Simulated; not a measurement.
The input, for the program:

```yaml
crystal:
  periodic: [false, false, false]
  atoms:
    - {symbol: B, position_ang: [0.000000, 0.000000, 0.946584]}
    - {symbol: B, position_ang: [0.000000, 0.000000, -3.071416]}
    - {symbol: H, position_ang: [0.000000, 0.000000, 2.124831]}
basis:
  gaussian: {orbitals: pcseg-2, fitting: {mean_field: def2-universal-jkfit}}
magnetization: {spin_polarized: false, initial_magnetization: 3}
correlation: {active_space: {ras: {orbitals: [4, 3, 67], electrons: 11, max_holes: 2, max_particles: 2}, fixed_orbitals: true}}
output: {forces: true}
```

```sh
$ dft run in.yaml --threads 1 --pin off --events-out ev --progress --plain --max-ram 2393MiB
```

Log:

```
168 factors; integrals over basis functions are off by at most 1.1e0 eV
mean field evaluation 1: about -1345.2654 eV, gradient 1.1e1 eV
mean field evaluation 2: about -1318.7625 eV, gradient 3.6e1 eV
mean field evaluation 4: about -1344.4258 eV, gradient 1.4e1 eV
mean field evaluation 8: about -1350.7605 eV, gradient 3.1e-1 eV
mean field evaluation 16: about -1350.7206 eV, gradient 1.0e0 eV
mean field evaluation 32: about -1350.7573 eV, gradient 2.6e-1 eV
mean field evaluation 64: about -1350.7585 eV, gradient 2.1e-1 eV
mean field evaluation 96: about -1350.7467 eV, gradient 2.7e-2 eV
mean field -1350.76130607 eV, -49.6395624193 hartree, gradient 2.5e-6 eV, S^2 3.750000; 16 other end points of the search recorded, 0 dependent functions left out
reference -1350.76130607 eV, -49.6395624193 hartree; 7, 4 occupied and 67, 70 virtual orbitals, 168 factors
Error: with its integrals the run needs 2.37 GiB of memory, and 2.33 GiB are given
refused for memory
```

The run gave no result to rely on (out of memory).

Ran on 1 thread of Arm Neoverse V1, shared host: 0.99 s wall, 0.14 GiB peak host memory.
